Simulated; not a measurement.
Nudged elastic band run: AlFH$_{3}$N

Input file:

```yaml
crystal:
  periodic: [false, false, false]
  atoms:
    - { symbol: Al, position_ang: [0.174462, -0.01644, 0.161685] }
    - { symbol: H, position_ang: [0.262491, -0.521183, 1.638756] }
    - { symbol: F, position_ang: [1.542658, 0.543549, -0.584298] }
    - { symbol: "N", position_ang: [-1.316166, -0.004609, -0.767723] }
    - { symbol: H, position_ang: [-2.207456, -0.317442, -0.433833] }
    - { symbol: H, position_ang: [-1.398988, 0.316126, -1.713689] }
basis:
  gaussian: { orbitals: def2-SVP }
hamiltonian:
  xc: hf
neb:
  order_check: false
  images: 7
  f_tol: 0.05
  max_iterations: 60
  final_atoms:
    - { symbol: Al, position_ang: [-1.29638519, -0.60136784, 0.90714275] }
    - { symbol: H, position_ang: [2.00582933, 0.17473892, 0.73905813] }
    - { symbol: F, position_ang: [1.40716573, 0.2841824, 0.07155367] }
    - { symbol: "N", position_ang: [-1.61993176, -0.06908436, -0.77318739] }
    - { symbol: H, position_ang: [-2.50875881, -0.09399561, -1.24167569] }
    - { symbol: H, position_ang: [-0.9309183, 0.3055275, -1.40199348] }
  initial_path:
    images:
      - { positions_ang: [[0.174462, -0.01644, 0.161685], [0.262491, -0.521183, 1.638756], [1.542658, 0.543549, -0.584298], [-1.316166, -0.004609, -0.767723], [-2.207456, -0.317442, -0.433833], [-1.398988, 0.316126, -1.713689]] }
      - { positions_ang: [[0.13074103, -0.01159661, 0.12144232], [0.4726191, -0.37139351, 1.5715225], [1.62116935, 0.39406953, -0.35151784], [-1.40254732, -0.00521076, -0.81621921], [-2.24784356, -0.43249865, -0.5228932], [-1.5171376, 0.426631, -1.70143657]] }
      - { positions_ang: [[0.08702006, -0.00675321, 0.08119964], [0.6827472, -0.22160402, 1.50428899], [1.6996807, 0.24459006, -0.11873768], [-1.48892863, -0.00581251, -0.86471542], [-2.28823113, -0.5475553, -0.61195339], [-1.6352872, 0.53713599, -1.68918414]] }
      - { positions_ang: [[0.04329909, -0.00190982, 0.04095696], [0.8928753, -0.07181453, 1.43705549], [1.77819205, 0.09511058, 0.11404248], [-1.57530995, -0.00641427, -0.91321162], [-2.32861869, -0.66261195, -0.70101359], [-1.7534368, 0.64764099, -1.67693171]] }
      - { positions_ang: [[-0.00042188, 0.00293358, 0.00071427], [1.1030034, 0.07797496, 1.36982199], [1.8567034, -0.05436889, 0.34682263], [-1.66169127, -0.00701603, -0.96170783], [-2.36900625, -0.77766861, -0.79007379], [-1.8715864, 0.75814598, -1.66467928]] }
      - { positions_ang: [[-0.3244127, -0.14814178, 0.22732139], [1.32870988, 0.10216595, 1.21213103], [1.74431898, 0.03026893, 0.27800539], [-1.65125139, -0.02253311, -0.91457772], [-2.40394439, -0.60675036, -0.90297426], [-1.63641938, 0.64499136, -1.59900783]] }
      - { positions_ang: [[-0.64840353, -0.29921713, 0.45392851], [1.55441636, 0.12635694, 1.05444006], [1.63193456, 0.11490675, 0.20918815], [-1.64081151, -0.03805019, -0.86744761], [-2.43888253, -0.43583211, -1.01587474], [-1.40125235, 0.53183674, -1.53333638]] }
      - { positions_ang: [[-0.97239436, -0.45029249, 0.68053563], [1.78012284, 0.15054793, 0.8967491], [1.51955015, 0.19954458, 0.14037091], [-1.63037163, -0.05356728, -0.8203175], [-2.47382067, -0.26491386, -1.12877522], [-1.16608532, 0.41868212, -1.46766493]] }
      - { positions_ang: [[-1.29638519, -0.60136784, 0.90714275], [2.00582933, 0.17473892, 0.73905813], [1.40716573, 0.2841824, 0.07155367], [-1.61993176, -0.06908436, -0.77318739], [-2.50875881, -0.09399561, -1.24167569], [-0.9309183, 0.3055275, -1.40199348]] }
```

Run as:

```bash
$ dft run input.yaml --threads 1 --pin off --max-ram 2048MiB --backend cpu --events-out ev --progress --plain --runs-dir out
```

Output, in part (warnings, iteration lines, the closing report on the highest movable image, with atoms numbered from 0):

```
NEB end point (image 0): max|allowed force component| = 2.547e-2 eV/Å (the criterion of neb.relax_end_points is 1.000e-2)
NEB end point (image 8): max|allowed force component| = 8.884e-3 eV/Å (the criterion of neb.relax_end_points is 1.000e-2)
NEB iter   1: max|band force component| = 1.049e1 eV/Å  barrier→ = 5.5075 eV  barrier← = 2.6623 eV  Δτ_max = 0.1985 Å  (227 SCF iters)
NEB iter   2: max|band force component| = 1.884e0 eV/Å  barrier→ = 4.6769 eV  barrier← = 1.8316 eV  Δτ_max = 0.2000 Å  (193 SCF iters)
NEB iter   3: max|band force component| = 1.434e0 eV/Å  barrier→ = 4.2567 eV  barrier← = 1.4115 eV  Δτ_max = 0.1994 Å  (192 SCF iters)
NEB iter   4: max|band force component| = 6.359e-1 eV/Å  barrier→ = 4.3372 eV  barrier← = 1.4919 eV  Δτ_max = 0.2000 Å  (189 SCF iters)
NEB iter   5: max|band force component| = 3.778e0 eV/Å  barrier→ = 4.3589 eV  barrier← = 1.5136 eV  Δτ_max = 0.1016 Å  (197 SCF iters)
NEB iter   6: max|band force component| = 1.221e0 eV/Å  barrier→ = 3.9818 eV  barrier← = 1.1366 eV  Δτ_max = 0.2000 Å  (180 SCF iters)
NEB iter   7: max|band force component| = 1.137e0 eV/Å  barrier→ = 3.9773 eV  barrier← = 1.1321 eV  Δτ_max = 0.1855 Å  (186 SCF iters)
NEB iter   8: max|band force component| = 2.244e0 eV/Å  barrier→ = 4.1092 eV  barrier← = 1.2640 eV  Δτ_max = 0.1012 Å  (169 SCF iters)
NEB iter   9: max|band force component| = 1.426e0 eV/Å  barrier→ = 4.0974 eV  barrier← = 1.2522 eV  CI = image 4  Δτ_max = 0.2000 Å  (164 SCF iters)
NEB iter  10: max|band force component| = 1.569e0 eV/Å  barrier→ = 4.2111 eV  barrier← = 1.3659 eV  CI = image 4  Δτ_max = 0.2000 Å  (189 SCF iters)
NEB iter  11: max|band force component| = 1.579e1 eV/Å  barrier→ = 5.3147 eV  barrier← = 2.4694 eV  CI = image 6  Δτ_max = 0.1009 Å  (183 SCF iters)
NEB iter  12: max|band force component| = 1.399e1 eV/Å  barrier→ = 4.8638 eV  barrier← = 2.0186 eV  CI = image 6  Δτ_max = 0.1970 Å  (181 SCF iters)
NEB iter  13: max|band force component| = 2.116e1 eV/Å  barrier→ = 5.7561 eV  barrier← = 2.9109 eV  CI = image 4  Δτ_max = 0.1008 Å  (189 SCF iters)
NEB iter  14: max|band force component| = 2.189e1 eV/Å  barrier→ = 5.4039 eV  barrier← = 2.5587 eV  CI = image 4  Δτ_max = 0.1968 Å  (188 SCF iters)
NEB iter  15: max|band force component| = 1.211e1 eV/Å  barrier→ = 4.6898 eV  barrier← = 1.8446 eV  CI = image 4  Δτ_max = 0.1974 Å  (190 SCF iters)
NEB iter  16: max|band force component| = 1.198e1 eV/Å  barrier→ = 4.3170 eV  barrier← = 1.4718 eV  CI = image 4  Δτ_max = 0.2000 Å  (187 SCF iters)
NEB iter  17: max|band force component| = 8.973e0 eV/Å  barrier→ = 3.8981 eV  barrier← = 1.0529 eV  CI = image 4  Δτ_max = 0.1965 Å  (186 SCF iters)
NEB iter  18: max|band force component| = 4.263e0 eV/Å  barrier→ = 3.6090 eV  barrier← = 0.7638 eV  CI = image 3  Δτ_max = 0.2000 Å  (187 SCF iters)
NEB iter  19: max|band force component| = 3.917e0 eV/Å  barrier→ = 4.2187 eV  barrier← = 1.3735 eV  CI = image 3  Δτ_max = 0.1039 Å  (191 SCF iters)
NEB iter  20: max|band force component| = 1.634e0 eV/Å  barrier→ = 4.1863 eV  barrier← = 1.3410 eV  CI = image 3  Δτ_max = 0.2000 Å  (188 SCF iters)
NEB iter  21: max|band force component| = 4.990e0 eV/Å  barrier→ = 4.1760 eV  barrier← = 1.3308 eV  CI = image 3  Δτ_max = 0.1010 Å  (196 SCF iters)
NEB iter  22: max|band force component| = 1.878e0 eV/Å  barrier→ = 4.1889 eV  barrier← = 1.3436 eV  CI = image 3  Δτ_max = 0.1985 Å  (195 SCF iters)
NEB iter  23: max|band force component| = 2.571e0 eV/Å  barrier→ = 4.4967 eV  barrier← = 1.6515 eV  CI = image 3  Δτ_max = 0.1004 Å  (191 SCF iters)
NEB iter  24: max|band force component| = 1.126e0 eV/Å  barrier→ = 4.3259 eV  barrier← = 1.4807 eV  CI = image 3  Δτ_max = 0.1005 Å  (189 SCF iters)
NEB iter  25: max|band force component| = 6.027e-1 eV/Å  barrier→ = 4.2972 eV  barrier← = 1.4520 eV  CI = image 3  Δτ_max = 0.2000 Å  (188 SCF iters)
NEB iter  26: max|band force component| = 1.519e1 eV/Å  barrier→ = 4.8798 eV  barrier← = 2.0346 eV  CI = image 7  Δτ_max = 0.1016 Å  (170 SCF iters)
NEB iter  27: max|band force component| = 1.339e1 eV/Å  barrier→ = 4.3908 eV  barrier← = 1.5456 eV  CI = image 7  Δτ_max = 0.2000 Å  (184 SCF iters)
NEB iter  28: max|band force component| = 8.036e0 eV/Å  barrier→ = 4.0744 eV  barrier← = 1.2292 eV  CI = image 3  Δτ_max = 0.2000 Å  (182 SCF iters)
NEB iter  29: max|band force component| = 3.259e0 eV/Å  barrier→ = 4.2883 eV  barrier← = 1.4431 eV  CI = image 3  Δτ_max = 0.1881 Å  (187 SCF iters)
NEB iter  30: max|band force component| = 1.644e0 eV/Å  barrier→ = 4.2819 eV  barrier← = 1.4367 eV  CI = image 3  Δτ_max = 0.1971 Å  (170 SCF iters)
NEB iter  31: max|band force component| = 4.972e0 eV/Å  barrier→ = 4.2808 eV  barrier← = 1.4356 eV  CI = image 3  Δτ_max = 0.1027 Å  (175 SCF iters)
NEB iter  32: max|band force component| = 5.141e0 eV/Å  barrier→ = 4.2801 eV  barrier← = 1.4349 eV  CI = image 3  Δτ_max = 0.0509 Å  (183 SCF iters)
NEB iter  33: max|band force component| = 1.006e0 eV/Å  barrier→ = 4.2800 eV  barrier← = 1.4348 eV  CI = image 3  Δτ_max = 0.1000 Å  (175 SCF iters)
NEB iter  34: max|band force component| = 7.771e-1 eV/Å  barrier→ = 4.2800 eV  barrier← = 1.4348 eV  CI = image 3  Δτ_max = 0.0992 Å  (175 SCF iters)
NEB iter  35: max|band force component| = 6.500e-1 eV/Å  barrier→ = 4.2800 eV  barrier← = 1.4348 eV  CI = image 3  Δτ_max = 0.0972 Å  (174 SCF iters)
NEB iter  36: max|band force component| = 9.667e-1 eV/Å  barrier→ = 4.2800 eV  barrier← = 1.4348 eV  CI = image 3  Δτ_max = 0.0506 Å  (156 SCF iters)
NEB iter  37: max|band force component| = 1.096e0 eV/Å  barrier→ = 4.2800 eV  barrier← = 1.4348 eV  CI = image 3  Δτ_max = 0.0252 Å  (133 SCF iters)
NEB iter  38: max|band force component| = 2.896e-1 eV/Å  barrier→ = 4.2800 eV  barrier← = 1.4348 eV  CI = image 3  Δτ_max = 0.0492 Å  (132 SCF iters)
NEB iter  39: max|band force component| = 6.229e-1 eV/Å  barrier→ = 4.2800 eV  barrier← = 1.4348 eV  CI = image 3  Δτ_max = 0.0248 Å  (132 SCF iters)
NEB iter  40: max|band force component| = 7.441e-1 eV/Å  barrier→ = 4.2800 eV  barrier← = 1.4348 eV  CI = image 3  Δτ_max = 0.0125 Å  (126 SCF iters)
NEB iter  41: max|band force component| = 1.570e-1 eV/Å  barrier→ = 4.2800 eV  barrier← = 1.4348 eV  CI = image 3  Δτ_max = 0.0249 Å  (131 SCF iters)
NEB iter  42: max|band force component| = 8.315e-2 eV/Å  barrier→ = 4.2800 eV  barrier← = 1.4348 eV  CI = image 3  Δτ_max = 0.0248 Å  (129 SCF iters)
NEB iter  43: max|band force component| = 1.127e0 eV/Å  barrier→ = 4.2800 eV  barrier← = 1.4348 eV  CI = image 3  Δτ_max = 0.0124 Å  (131 SCF iters)
NEB iter  44: max|band force component| = 1.913e-1 eV/Å  barrier→ = 4.2800 eV  barrier← = 1.4348 eV  CI = image 3  Δτ_max = 0.0248 Å  (131 SCF iters)
NEB iter  45: max|band force component| = 7.674e-2 eV/Å  barrier→ = 4.2800 eV  barrier← = 1.4348 eV  CI = image 3  Δτ_max = 0.0498 Å  (131 SCF iters)
NEB iter  46: max|band force component| = 3.820e-1 eV/Å  barrier→ = 4.2800 eV  barrier← = 1.4348 eV  CI = image 3  Δτ_max = 0.0249 Å  (125 SCF iters)
NEB iter  47: max|band force component| = 1.732e-1 eV/Å  barrier→ = 4.2800 eV  barrier← = 1.4348 eV  CI = image 3  Δτ_max = 0.0248 Å  (123 SCF iters)
NEB iter  48: max|band force component| = 1.081e-1 eV/Å  barrier→ = 4.2800 eV  barrier← = 1.4348 eV  CI = image 3  Δτ_max = 0.0248 Å  (127 SCF iters)
NEB iter  49: max|band force component| = 1.411e-1 eV/Å  barrier→ = 4.2800 eV  barrier← = 1.4348 eV  CI = image 3  Δτ_max = 0.0125 Å  (120 SCF iters)
NEB iter  50: max|band force component| = 4.519e-2 eV/Å  barrier→ = 4.2800 eV  barrier← = 1.4348 eV  CI = image 3  Δτ_max = 0.0000 Å  (300 SCF iters)
Total energy: -10811.24161748 eV, -397.3058013198 hartree
Atom 0 at    -0.337507    -0.240748     0.497434 Å, force    -0.000002     0.000005     0.000009 eV/Å
Atom 1 at     1.226041    -0.064839     1.163997 Å, force    -0.000004    -0.000001     0.000004 eV/Å
Atom 2 at     1.349747     0.376908     0.030235 Å, force     0.000004    -0.000005    -0.000009 eV/Å
Atom 3 at    -1.483844    -0.065829    -0.834026 Å, force    -0.000000     0.000001    -0.000011 eV/Å
Atom 4 at    -2.451973    -0.326165    -0.826757 Å, force     0.000003    -0.000007     0.000002 eV/Å
Atom 5 at    -1.245464     0.320674    -1.729985 Å, force    -0.000001     0.000006     0.000006 eV/Å
Dipole moment:    -0.396632    -0.035570    -0.194203 e Å
```

The forces met the threshold. Neighbouring images differ by up to 2.4 eV, so the band resolves the path poorly. A vibrational analysis at the climbing image gives one clearly imaginary mode, 1878i cm⁻¹: a first-order saddle point. The orbitals stay closed-shell, which can raise the energy where a bond breaks towards radicals; this wasn't checked here.

Final band (atoms are numbered from 1 in the order of the input):

```tsv
image	path coordinate (Å)	energy (kJ/mol)	Al1–H2 (Å)	Al1–F3 (Å)	H2–F3 (Å)
0	0.00	0.0	1.56	1.66	2.78
1	0.58	29.4	1.56	1.65	2.48
2	1.16	182.7	1.57	1.68	1.88
3	1.75	413.0	1.71	1.86	1.22
4	2.09	333.2	1.99	2.09	0.95
5	2.44	293.8	2.38	2.39	0.91
6	2.78	280.1	2.75	2.65	0.91
7	3.12	275.5	3.11	2.84	0.90
8	3.47	274.5	3.40	2.97	0.90
```

The run took 90 s on 1 thread of AMD EPYC 9R45 96-Core Processor (Zen 5) (shared host), peak memory 0.12 GiB.
